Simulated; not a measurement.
System: sum formula H4SiNO3, charge 0, multiplicity 2. It need not be the lowest isomer of its formula. SMILES: [Si](O)([O])(N)O
Coordinates optimised at B3LYP-D3(BJ)/def2-TZVP:
```
Si
O 1 1.6149
O 1 1.6295 2 115.87
H 3 0.9601 1 117.49 2 -135.34
O 1 1.6382 2 115.18 3 -127.23
H 5 0.9604 1 117.12 2 -15.32
N 1 1.7312 2 97.27 5 -118.26
H 7 1.0097 1 120.46 2 66.58
H 7 1.0105 8 111.39 1 147.00
```
Charge 0, spin multiplicity 2.


Property: enthalpy of formation at 298 K (from the atomisation energy, B3LYP-D3(BJ)/def2-TZVP harmonic zero-point and thermal terms from the program, and the atoms' enthalpies of formation in the G2/97 table, which holds older values for B and Si; no spin-orbit terms, and no core term in the frozen-core levels), in kJ/mol. Correlated levels leave the core frozen unless marked. UHF or UKS for open shells. Spin-orbit coupling is left out. No relativistic terms. The coupled-cluster limit lacks core correlation, which all-electron functionals hold. Basis-set limits of correlation are two-point, X^-3; Hartree-Fock from the larger set.

```tsv
level	program	enthalpy of formation at 298 K (kJ/mol)
PBE/def2-TZVPD	unnamed code	-877.4
revPBE-D4/def2-TZVPD	unnamed code + dftd4	-783.5
r2SCAN-D3(BJ)/def2-TZVPD	unnamed code + dftd3	-823.1
B97M-V/def2-TZVPD	unnamed code	-813.6
```

### Question
What does CCSD(T)/CBS(cc-pV(T+d)Z,cc-pV(Q+d)Z) give?

### Answer
-818.5 kJ/mol, so B97M-V/def2-TZVPD differs from it by 4.9 kJ/mol.
